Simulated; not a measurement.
One change: `C=C(C=N)OC` becomes `C=C(S)OC`.

PBE0-D4/def2-TZVP geometries, multiplicity 1. Each molecule was computed in one conformer, which needn't be the lowest.

```
                                          property  `C=C(C=N)OC`
               LUMO energy (B3LYP/def2-TZVPP) / eV         -1.57
             LUMO energy (ωB97M-V/def2-TZVPP) / eV          0.81
    size of the dipole moment (PBE/def2-TZVPP) / D          2.70
                LUMO energy (PBE0/def2-TZVPP) / eV         -1.34
size of the dipole moment (ωB97M-V/def2-TZVPP) / D          2.76
             HOMO energy (ωB97M-V/def2-TZVPP) / eV         -9.77
```

Question: What does the change do to each property? (Estimate.)

Answer: the program gave:
```tsv
property	`C=C(S)OC`	shift
LUMO energy (B3LYP/def2-TZVPP) / eV	0.08	1.65
LUMO energy (ωB97M-V/def2-TZVPP) / eV	2.34	1.53
size of the dipole moment (PBE/def2-TZVPP) / D	1.93	-0.77
LUMO energy (PBE0/def2-TZVPP) / eV	0.33	1.67
size of the dipole moment (ωB97M-V/def2-TZVPP) / D	1.92	-0.84
HOMO energy (ωB97M-V/def2-TZVPP) / eV	-8.62	1.15
```

With PBE0 the HOMO rises by 1.14 eV and the LUMO rises by 1.67 eV, so the gap widens by about 0.53 eV. PBE moves the HOMO by 0.82 eV and ωB97M-V by 1.15 eV. Dipoles are sizes alone; their direction can turn.

B3LYP here is the variant with VWN-RPA as its local correlation; programs differ in this.

Positive LUMOs are unbound, so they and the gaps depend on the basis.

Wall times of runs on species here (11 to 13 atoms): PBE0-D4/def2-TZVPP single point (2 runs), 2.1 to 3.3 s each; wB97M-V/def2-TZVPP single point (2 runs), 8 to 14 s each; B97M-V/def2-TZVPP single point, 11 s; PBE0-D4/def2-TZVP relaxation (2 runs), 20 to 50 s each; PBE0-D4/def2-TZVP vibrational analysis, 3.8 min. They ran on 4 threads of Arm Neoverse V1 or Arm Neoverse V2. The hosts were shared with other jobs. The program was a development build.
